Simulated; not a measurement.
Input file for the program: R-RI-MP2/aug-cc-pV(T+d)Z on CH3F (SMILES CF) with ghost functions, monomers drawn apart or pushed together. Files ending in .json are basis or fitting sets from the Basis Set Exchange.

Input:
```yaml
crystal:
  periodic: [false, false, false]
  atoms:
    - {symbol: C, position_ang: [-0.52593716, -0.43798256, -0.35759082]}
    - {symbol: F, position_ang: [0.62569914, 0.27791366, 0.00515469]}
    - {symbol: H, position_ang: [-1.39619282, 0.16936340, -0.11413249]}
    - {symbol: H, position_ang: [-0.47573475, -0.63352339, -1.42742892]}
    - {symbol: H, position_ang: [-0.54005836, -1.36946935, 0.20638247]}
basis:
  gaussian:
    orbitals: aug-cc-pV_T+d_Z.json
    fitting: {mean_field: def2-universal-JKFIT, correlation: aug-cc-pVTZ-RIFIT.json}
    ghost_atoms:
      - {symbol: O, position_ang: [0.10572335, 0.90879734, 4.24738715]}
      - {symbol: Si, position_ang: [0.46197455, -0.37071427, 5.22041615]}
      - {symbol: H, position_ang: [0.47015565, 0.90320554, 3.35330364]}
      - {symbol: H, position_ang: [0.05147392, -1.65746868, 4.59729420]}
      - {symbol: H, position_ang: [-0.29546519, -0.16986728, 6.47257709]}
      - {symbol: H, position_ang: [1.91194433, -0.46140509, 5.52406295]}
magnetization: {spin_polarized: false}
correlation: {method: mp2, electrons: outside_noble_gas}
scf: {lower_state_search: off}
```

The head of its log:

```
Functional definition: HF
[...]
these checks for a lower state are left out or cut short: stability, starts, cluster_reference, orbital_swaps, neighbouring_geometries, increment
integrals: 0.40 GiB planned
483 factors; integrals over basis functions are off by at most 1.1e0 eV
mean field: 0.69 GiB planned
mean field evaluation 1: about -3784.0373 eV, gradient 2.2e1 eV
mean field evaluation 2: about -3784.8354 eV, gradient 1.1e1 eV
mean field evaluation 4: about -3785.0099 eV, gradient 4.0e-1 eV
mean field -3785.01077123 eV, -139.0965802704 hartree, gradient 1.3e-6 eV, S^2 0.000000; 0 other end points of the search recorded, 0 dependent functions left out
2 core orbitals not correlated
787 factors; their error is unknown
reference -3785.01077123 eV, -139.0965802704 hartree; 7, 7 occupied and 345, 345 virtual orbitals, 787 factors
```

Task: Predict the final total energy.

Result: -139.5413 hartree.
